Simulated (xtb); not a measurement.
CHCl3, charge +1, quartet, at a GFN2-xTB geometry of the parent state (a state made from the parent by changing its charge; the spin is typed, not shown lowest).

Input for xtb:
```
$ xtb mol.xyz --gfn 0 --chrg 1 --uhf 3 --json

# file mol.xyz
5

C     -0.00102295     0.00710830     0.48100116
H     -0.00334391     0.02323614     1.57233262
Cl     0.00925814     1.67396575    -0.11215631
Cl     1.44662035    -0.84673105    -0.07184825
Cl    -1.45532076    -0.83111035    -0.07825071
```

Problem. What does this run give for the total energy, partial charges in atom order?

Solution. 
```
Property                                                               Result
-----------------------------  ----------------------------------------------
total energy                                                      -13.4622 Eh
partial charges in atom order  C1 0.32, H2 0.20, Cl3 0.16, Cl4 0.16, Cl5 0.16
```
